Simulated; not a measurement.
Pulling on the C1–H3 bond in C2H6 (SMILES CC) (multiplicity 1 held, fragments rigid). Energies count from the point at 1.092 Å.
Geometry at that point (charge 0, multiplicity 1):
```tsv
atom	x (Å)	y (Å)	z (Å)
C	-0.7587	0.0812	-0.0131
C	0.7587	-0.0812	0.0131
H	-1.2187	-0.6010	-0.7308
H	-1.0444	1.0969	-0.2942
H	-1.1970	-0.1254	0.9654
H	1.0444	-1.0969	0.2942
H	1.2187	0.6010	0.7308
H	1.1970	0.1254	-0.9654
```

Restricted levels (R-, RO-) in cc, def2 and unpolarised 6-31G sets keep to the state of the molecule at rest. U- levels take the lowest unrestricted solution at each point, which mixes spins at long bonds. Active spaces are followed from a long bond inwards. Curves can end on different states.

Correlated levels freeze the cores.

The values were computed with an electronic-structure code. Values without a source in brackets are computed.

| level | energy at R = 3.494 Å (eV) |
|---|---|
| R-HF/cc-pVDZ | 8.040 |
| U-HF/cc-pVDZ | 3.827 |
| R-SCS-MP2/cc-pVDZ | ___ |
| U-CCSD(T)/cc-pVDZ | 4.788 |
| R-CCSDT(Q)/cc-pVDZ | 4.738 |
| CASSCF(2,2)/cc-pVDZ | ___ |
| SC-NEVPT2 on CASSCF(2,2)/cc-pVDZ | 4.706 |
| FIC-NEVPT4(SD) on CASSCF(2,2)/cc-pVDZ | 4.744 |
| FIC-MRCISD+Q on CASSCF(2,2)/cc-pVDZ | 4.752 |

What belongs in the gaps?


- R-SCS-MP2/cc-pVDZ, energy at R = 3.494 Å (eV): 6.137
- CASSCF(2,2)/cc-pVDZ, energy at R = 3.494 Å (eV): 4.309

Doubts at one or more of the structures used: a restricted determinant that unrestricted orbitals would lower (R-HF/cc-pVDZ, R-SCS-MP2/cc-pVDZ, R-CCSDT(Q)/cc-pVDZ); a spin-contaminated determinant (U-HF/cc-pVDZ, U-CCSD(T)/cc-pVDZ); other coupled-cluster roots lie near (R-CCSDT(Q)/cc-pVDZ); T1 above 0.05 (R-CCSDT(Q)/cc-pVDZ).
